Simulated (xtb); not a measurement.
Li, charge -1, triplet (GFN-xTB shapes and energies of metal compounds can be far from the true ones); GFN2-xTB (xtb).

Here is a job for xtb.
```
$ xtb mol.xyz --gfn 2 --chrg -1 --uhf 2 --json

# file mol.xyz
1

Li     0.00000000     0.00000000     0.00000000
```

The log (banner, timings and long lists left out):

```
   ID    Z sym.   atoms
    1    3 Li     1

           -------------------------------------------------
          |                Calculation Setup                |
           -------------------------------------------------

           -------------------------------------------------
          |                 G F N 2 - x T B                 |
           -------------------------------------------------

          ...................................................
          :                      SETUP                      :
          :.................................................:
          :  # basis functions                   4          :
          :  # atomic orbitals                   4          :
          :  # shells                            2          :
          :  # electrons                         2          :
          :  max. iterations                   250          :
          :  Hamiltonian                  GFN2-xTB          :
          :  restarted?                      false          :
          :  GBSA solvation                  false          :
          :  PC potential                    false          :
          :  electronic temp.          300.0000000     K    :
          :  accuracy                    1.0000000          :
          :  -> integral cutoff          0.2500000E+02      :
          :  -> integral neglect         0.1000000E-07      :
          :  -> SCF convergence          0.1000000E-05 Eh   :
          :  -> wf. convergence          0.1000000E-03 e    :
          :  Broyden damping             0.4000000          :
          :  net charge                         -1          :
          :  unpaired electrons                  2          :
          ...................................................

 iter      E             dE          RMSdq      gap      omega  full diag
   1     -0.1384503 -0.138450E+00  0.141E+01    0.00       0.0  T
   2     -0.1384503  0.000000E+00  0.113E+01    0.00       0.0  T
   3     -0.1384503  0.662107E-10  0.871E+00    0.00       0.0  T
   4     -0.1384503 -0.627122E-10  0.697E+00    0.00       0.0  T
   5     -0.1384503 -0.349609E-11  0.558E+00    0.00       0.0  T
   6     -0.1384503 -0.244249E-14  0.429E+00    0.00       0.0  T
   7     -0.1384503  0.000000E+00  0.316E+00    0.00       0.0  T
   8     -0.1384503  0.000000E+00  0.220E+00    0.00       0.0  T
   9     -0.1384503  0.000000E+00  0.176E+00    0.00       0.0  T
  10     -0.1384503  0.000000E+00  0.141E+00    0.00       0.0  T
  11     -0.1384503  0.000000E+00  0.112E+00    0.00       0.0  T
  12     -0.1384503  0.000000E+00  0.900E-01    0.00       0.0  T
  13     -0.1384503  0.000000E+00  0.720E-01    0.00       0.0  T
  14     -0.1384503  0.000000E+00  0.576E-01    0.00       0.0  T
  15     -0.1384503  0.000000E+00  0.461E-01    0.00       0.0  T
  16     -0.1384503  0.000000E+00  0.369E-01    0.00       0.0  T
  17     -0.1384503  0.000000E+00  0.295E-01    0.00       0.0  T
  18     -0.1384503  0.000000E+00  0.236E-01    0.00       0.0  T
  19     -0.1384503  0.000000E+00  0.189E-01    0.00       0.0  T
  20     -0.1384503  0.000000E+00  0.151E-01    0.00       0.0  T
  21     -0.1384503 -0.160982E-14  0.121E-01    0.00       0.0  T
  22     -0.1384503  0.000000E+00  0.966E-02    0.00       0.0  T
  23     -0.1384503  0.000000E+00  0.744E-02    0.00       0.0  T
  24     -0.1384503  0.000000E+00  0.595E-02    0.00       0.0  T
  25     -0.1384503  0.000000E+00  0.476E-02    0.00       0.0  T
  26     -0.1384503 -0.555112E-16  0.381E-02    0.00       0.0  T
  27     -0.1384503  0.555112E-16  0.305E-02    0.00       0.0  T
  28     -0.1384503  0.000000E+00  0.235E-02    0.00       0.0  T
  29     -0.1384503  0.105471E-14  0.188E-02    0.00       0.0  T
  30     -0.1384503 -0.108247E-14  0.150E-02    0.00       0.0  T
  31     -0.1384503  0.277556E-16  0.120E-02    0.00       0.0  T
  32     -0.1384503  0.000000E+00  0.925E-03    0.00       0.0  T
  33     -0.1384503  0.000000E+00  0.740E-03    0.00       0.0  T
  34     -0.1384503  0.000000E+00  0.592E-03    0.00       0.0  T
  35     -0.1384503  0.000000E+00  0.474E-03    0.00       0.0  T
  36     -0.1384503 -0.555112E-16  0.379E-03    0.00       0.0  T
  37     -0.1384503  0.555112E-16  0.303E-03    0.00       0.0  T
  38     -0.1384503  0.555112E-15  0.233E-03    0.00       0.0  T
  39     -0.1384503 -0.555112E-15  0.187E-03    0.00       0.0  T
  40     -0.1384503  0.138778E-15  0.149E-03    0.00       0.0  T
  41     -0.1384503  0.302536E-14  0.115E-03    0.00       0.0  T
  42     -0.1384503  0.264788E-13  0.929E-04    0.00       0.0  T
  43     -0.1384503  0.252381E-12  0.831E-04    0.00       0.0  T

   *** convergence criteria satisfied after 43 iterations ***

 transition dipole moment (au) for excitation:           1           2
     X       Y       Z
   0.0000  -2.0890   0.0000  total (au/Debye):    2.089   5.310
 dE (eV)             :    1.566
 oscillator strength :  0.23678E+00

         :::::::::::::::::::::::::::::::::::::::::::::::::::::
         ::                     SUMMARY                     ::
         :::::::::::::::::::::::::::::::::::::::::::::::::::::
         :: total energy              -0.138450340528 Eh    ::
         :: gradient norm              0.000000000000 Eh/a0 ::
         :: HOMO-LUMO gap              0.000000213718 eV    ::
         ::.................................................::
         :: SCC energy                -0.138450340528 Eh    ::
         :: -> isotropic ES            0.124937738784 Eh    ::
         :: -> anisotropic ES          0.000000000000 Eh    ::
         :: -> anisotropic XC          0.000000000000 Eh    ::
         :: -> dispersion              0.000000000000 Eh    ::
         :: repulsion energy           0.000000000000 Eh    ::
         :: add. restraining           0.000000000000 Eh    ::
         :: total charge              -1.000000000000 e     ::
         :::::::::::::::::::::::::::::::::::::::::::::::::::::

           -------------------------------------------------
          |                Property Printout                |
           -------------------------------------------------

    * Orbital Energies and Occupations

         #    Occupation            Energy/Eh            Energy/eV
      -------------------------------------------------------------
         1        1.0000            0.0890981               2.4245
         2        0.3333            0.1466484               3.9905 (HOMO)
         3        0.3333            0.1466484               3.9905 (LUMO)
         4        0.3333            0.1466484               3.9905
      -------------------------------------------------------------
                  HL-Gap            0.0000000 Eh            0.0000 eV
             Fermi-level            0.0947945 Eh            2.5795 eV

     #   Z          covCN         q      C6AA      α(0)
     1   3 Li       0.000    -1.000  3252.536   240.562

 Mol. C6AA /au·bohr⁶  :       3252.535569
 Mol. C8AA /au·bohr⁸  :     245882.786021
 Mol. α(0) /au        :        240.561752

Wiberg/Mayer (AO) data.
largest (>0.10) Wiberg bond orders for each atom

 ---------------------------------------------------------------------------
     #   Z sym  total        # sym  WBO       # sym  WBO       # sym  WBO
 ---------------------------------------------------------------------------
     1   3 Li   0.000
 ---------------------------------------------------------------------------

molecular dipole:
                 x           y           z       tot (Debye)
 q only:        0.000       0.000       0.000
   full:        0.000       0.000       0.000       0.000
molecular quadrupole (traceless):
                xx          xy          yy          xz          yz          zz
 q only:        0.000       0.000       0.000       0.000       0.000       0.000
  q+dip:        0.000       0.000       0.000       0.000       0.000       0.000
   full:        0.000       0.000      -0.000       0.000       0.000       0.000

           -------------------------------------------------
          | TOTAL ENERGY               -0.138450340528 Eh   |
          | GRADIENT NORM               0.000000000000 Eh/α |
          | HOMO-LUMO GAP               0.000000213718 eV   |
           -------------------------------------------------

normal termination of xtb
```
